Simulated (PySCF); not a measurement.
# CClF3 (SMILES FC(F)(F)Cl) at 6 levels

Aim: a comparison of 6 runs (HF/STO-3G, B3LYP/6-31G*, M06-2X/def2-SVPD, M06-L/def2-SVPD, PBE0/def2-SVPD, wB97M-V/def2-SVPD) of CClF3. The job is set up through a Python script.

Program for the calculation: PySCF 2.14.0.

3 further runs of the same task are left out: 3 set aside as unsound or not needed. Runs told in other sessions of the task aren't counted.

**1. The structure to begin with**

The species is CClF3 (5 atoms), meant as a singlet with charge 0. SMILES: `FC(F)(F)Cl`. The C2–Cl5 distance was set to 3.160 Å, away from the relaxed value. At this shape a bond of the SMILES string is far longer than usual.

Bond lengths: F1–C2 1.322 Å, C2–F3 1.322 Å, C2–F4 1.322 Å. Angles: F1–C2–F3 108.7°, F1–C2–F4 108.7°, F3–C2–F4 108.7°.

**2. The energy at HF/STO-3G (run 1)**

job.py reads:

```python
from pyscf import gto, scf

molecule = gto.Mole()
molecule.atom = '''
F     -0.017181    -2.300738     3.691314
C     -0.425173    -2.492734     1.234670
F     -2.782418    -3.233696     0.869574
F      1.112875    -4.224668     0.300011
Cl     0.522131     2.765236    -1.432412
'''
molecule.verbose = 3
molecule.basis = 'sto-3g'
molecule.unit = 'bohr'
molecule.max_memory = 1860
molecule.build()

mf = scf.RHF(molecule)
mf.conv_tol = 1e-10
mf.kernel()
if not mf.converged:
    mf = mf.newton().run(mf.mo_coeff, mf.mo_occ)

e_final = mf.e_tot
print('E(%s) = %.9f' % ('HF', e_final))
```

Launch:

```console
$ OMP_NUM_THREADS=1 python job.py
```

The program printed:

```text
converged SCF energy = -785.901837287636
E(HF) = -785.901837288
```

Wall time 0.68 s (1 thread of Arm Neoverse V1, shared host); peak memory 0.1 GiB.

**3. A single-point energy at B3LYP/6-31G(d) (spherical functions) (run 2)**

geometry.xyz reads:

```xyz
5
CClF3
F     -0.009092    -1.217498     1.953359
C     -0.224992    -1.319098     0.653359
F     -1.472392    -1.711198     0.460159
F      0.588908    -2.235598     0.158759
Cl     0.276300     1.463300    -0.758000
```

run.py reads:

```python
from pyscf import gto, dft

molecule = gto.Mole()
molecule.atom = 'geometry.xyz'
molecule.charge = 0
molecule.max_memory = 1860
molecule.basis = '6-31g*'
molecule.verbose = 3
molecule.build()

ks = dft.RKS(molecule, xc='b3lyp')
ks.grids.level = 5
ks.conv_tol = 1e-10
ks.kernel()
if not ks.converged:
    ks = ks.newton().run(ks.mo_coeff, ks.mo_occ)

e_final = ks.e_tot
print('Final energy', e_final)
```

Launch:

```console
$ OMP_NUM_THREADS=1 python run.py
```

The program printed:

```text
converged SCF energy = -797.680161182976
Final energy -797.6801611829759
```

It took 15 s on 1 thread of Arm Neoverse V1, shared host; peak memory 0.38 GiB.

Runs 3 to 5 aren't shown in full; the table further down has their settings and results.

**4. The energy at wB97M-V/def2-SVPD (run 6)**

run.py reads:

```python
from pyscf import gto, dft

mol = gto.M(
    atom=[
    ('F', (-0.009092, -1.217498, 1.953359)),
    ('C', (-0.224992, -1.319098, 0.653359)),
    ('F', (-1.472392, -1.711198, 0.460159)),
    ('F', (0.588908, -2.235598, 0.158759)),
    ('Cl', (0.276300, 1.463300, -0.758000)),
],
    verbose=3,
    max_memory=1860,
    basis='def2-svpd',
    charge=0,
)

mf = dft.RKS(mol)
mf.xc = 'wb97m-v'
mf.conv_tol = 1e-10
mf.nlcgrids.level = 1
mf.grids.level = 5
mf.kernel()
if not mf.converged:
    mf = mf.newton().run(mf.mo_coeff, mf.mo_occ)

energy = mf.e_tot
print('Final energy', energy)
```

Launch:

```console
$ OMP_NUM_THREADS=1 python run.py
```

The program printed:

```text
converged SCF energy = -797.205171085142
Final energy -797.2051710851424
```

Run time: 1.9 min. Hardware: 1 thread of Arm Neoverse V1, shared host; peak memory 0.69 GiB.

**5. All runs side by side**

| run | level | integration grid | nlc grid | energy (Eh) | dipole moment (D) | HOMO energy (eV) | LUMO energy (eV) | wall time |
| --- | --- | --- | --- | --- | --- | --- | --- | --- |
| 1 | HF/STO-3G | – | – | -785.901837 | 5.90 | -6.97 | -0.51 | 0.68 s |
| 2 | B3LYP/6-31G* (spherical functions) | 5 | – | -797.680161 | 3.95 | -7.97 | -6.11 | 15 s |
| 3 | M06-2X/def2-SVPD | 5 | – | -797.174845 | 3.47 | -10.08 | -5.69 | 60 s |
| 4 | M06-L/def2-SVPD | 5 | – | -797.284550 | 3.59 | -7.36 | -7.02 | 64 s |
| 5 | PBE0/def2-SVPD | 5 | – | -796.840879 | 3.47 | -8.67 | -6.41 | 29 s |
| 6 | wB97M-V/def2-SVPD | 5 | 1 | -797.205171 | 3.71 | -10.95 | -4.56 | 1.9 min |

**6. Summary of results**

```
            quantity          value
 run 6: total energy  -797.20517 Eh
run 6: dipole moment         3.71 D
  run 6: HOMO energy      -10.95 eV
  run 6: LUMO energy       -4.56 eV
run 6: HOMO–LUMO gap        6.40 eV
```

In words: The dipole moment (its size) runs from 3.47 D (M06-2X/def2-SVPD) to 5.90 D (HF/STO-3G). The two ends differ in method and basis. The HOMO–LUMO gap runs from 0.35 eV (M06-L/def2-SVPD) to 6.46 eV (HF/STO-3G). Totals of different functionals can't be ranked against each other. In run 1 the basis is minimal, so the values are rough. In all runs a closed-shell determinant meets a far-stretched bond; if it breaks into open shells, such a determinant describes it badly, and no broken-symmetry solution was shown. All runs together took 4.7 min, the longest 1.9 min.
